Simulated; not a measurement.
Born–Oppenheimer molecular dynamics of BH6NO (9 atoms, charge 0, multiplicity 1). It starts at the highest image of a converged band. Of that band: The profile has 2 maxima (images 5, 7) with wells between them (image 6): this band takes more than one step, which may be the mechanism or a detour left from its start path. Neighbouring images differ by up to 1.9 eV, so the band resolves the path poorly. A vibrational analysis at the climbing image gives one clearly imaginary mode, 1303i cm⁻¹: a first-order saddle point.

All numbers below come from an electronic-structure code, RKS BLYP-D4/def2-SVP.

| Item | Value |
| --- | --- |
| ensemble | NVE (velocity Verlet) |
| time step | 0.5 fs |
| steps asked | 200 |
| starting velocities drawn for | 300 K |
| seed | 9554 |

First frame:

```xyz
9
Properties=species:S:1:pos:R:3
B 0.111 0.373 0.022
O -0.080 -0.147 1.571
H -1.028 -0.339 1.727
N 1.215 -0.257 -0.642
H 2.149 -0.284 -0.230
H 1.244 -0.272 -1.662
H -0.941 0.484 -0.581
H 0.361 1.682 0.576
H 0.095 1.041 1.414
```

Question: How far do the bonds stretch over the last three quarters of this one trajectory? (Pairs bonded in most of those frames.)

Answer: 
| bond | mean (Å) | spread (Å) | shortest | longest |
| --- | --- | --- | --- | --- |
| B1–N4 | 1.437 | 0.051 | 1.36 | 1.54 |
| B1–H7 | 1.222 | 0.015 | 1.19 | 1.26 |
| B1–H8 | 1.231 | 0.041 | 1.15 | 1.29 |
| O2–H3 | 0.982 | 0.024 | 0.94 | 1.02 |
| O2–H9 | 0.985 | 0.016 | 0.95 | 1.02 |
| N4–H5 | 1.029 | 0.016 | 1.00 | 1.06 |
| N4–H6 | 1.033 | 0.032 | 0.98 | 1.09 |

Mean temperature of the second half: 962 K. The conserved energy stayed within 0.29 meV per atom of its start (net change 0.099 meV per atom), so the integration is sound. The kinetic energy rose, since the run started high on the potential surface and went downhill. It ends in pieces (BH4N + H2O), so much of that is their flight and rotation, not heat. A run of 0.1 ps of so small a system gives no equilibrium averages. The orbitals stay closed-shell, which can raise the energy where a bond breaks towards radicals; this wasn't checked here.

The run took 2.1 min on 1 thread of AMD EPYC 9R45 96-Core Processor (Zen 5) (shared host), peak memory 0.13 GiB.
